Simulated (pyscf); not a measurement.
`[NH2][SiH]` [singlet] + `[NH3]` → `[NH]=[SiH2]` + `[NH3]`, a concerted two-bond exchange (singlet surface; H–N, H–N broken, H–Si, H–N formed). Optimised with ωB97X-D3(BJ)/def2-SVP in PySCF. Correlated levels are frozen-core, on RHF or UHF. ΔMP2 is the change of the MP2 total energy from the triple- to the quadruple-zeta basis. Energies in kcal/mol from the separated reactants.

Small-basis levels: PySCF, no dispersion term, spherical d functions. AM1 to PM7: differences of heats of formation from MOPAC, which are fitted to 298 K values and so differ in kind from electronic energies by zero-point and thermal terms. Cost: rough CPU time at the saddle relative to B3LYP/6-31G*, from one job on a shared machine.

```
level                             barrier  reaction energy        cost
--------------------------------  -------  ---------------  ----------
HF/6-31G*                             ___            +23.0        0.07
BP86/6-31G*                          30.1            +16.5           1
M06-2X/6-31G*                        40.0            +20.7           2
B3LYP/6-311+G**                       ___            +18.7           2
AM1                                  47.7             +7.3           –
PM3                                  33.3            +13.6           –
PM7                                  29.4            -10.1           –
CCSD(T)/def2-TZVPP + ΔMP2(QZVPP)      ___            +15.5           –
```

What belongs in the gaps?


- HF/6-31G*, barrier: 62.7
- B3LYP/6-311+G**, barrier: 40.7
- CCSD(T)/def2-TZVPP + ΔMP2(QZVPP), barrier: 41.6

Against the last row the barrier runs from -12.1 (PM7) to +21.1 kcal/mol (HF/6-31G*); B3LYP/6-311+G** happens to lie closest here (0.9 kcal/mol apart). CCSD(T)/def2-TZVPP + ΔMP2(QZVPP) has limits of its own. On the reactant side the descent ends in a complex, 6.1 kcal/mol under the separated species and 46.6 kcal/mol under the saddle at ωB97X-D3(BJ)/def2-TZVP. On the product side the descent ends in a complex, 5.1 kcal/mol under the separated species and 29.3 kcal/mol under the saddle at ωB97X-D3(BJ)/def2-TZVP. The products may also form a dative adduct at HN=SiH₂; it and routes through it were not searched. The same reactants can also swap the amino group on silicon over a lower saddle, which gives the same two species back (singlet; barrier +3.4 kcal/mol at ωB97M-D3(BJ)/def2-TZVP, against +42.0 kcal/mol here). This is the saddle that the search found; another between the same sides may lie lower. The CCSD(T) − MP2 part came from the unnamed code, without density fitting, on the same reference.
